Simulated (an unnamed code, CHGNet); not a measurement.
# Chalcopyrite AgAlS2: properties by level of theory

```json
[
 {"level (code)": "CHGNet-r²SCAN", "equilibrium lattice constant a (Å)": "5.784", "c axis length (Å)": "10.067"},
 {"level (code)": "LDA (unnamed code)", "equilibrium lattice constant a (Å)": "5.553", "c axis length (Å)": "[?]"},
 {"level (code)": "PBEsol (unnamed code)", "equilibrium lattice constant a (Å)": "[?]", "c axis length (Å)": "10.448"},
 {"level (code)": "r²SCAN (unnamed code)", "equilibrium lattice constant a (Å)": "[?]", "c axis length (Å)": "[?]"}
]
```

Question: What belongs in the gaps?

Answer: 
- LDA (unnamed code), c axis length (Å): 10.408
- PBEsol (unnamed code), equilibrium lattice constant a (Å): 5.627
- r²SCAN (unnamed code), equilibrium lattice constant a (Å): 5.730
- r²SCAN (unnamed code), c axis length (Å): 10.347

The unnamed code's density-functional and Hartree–Fock values are scalar-relativistic unless marked +SOC, with PAW data made under PBE.
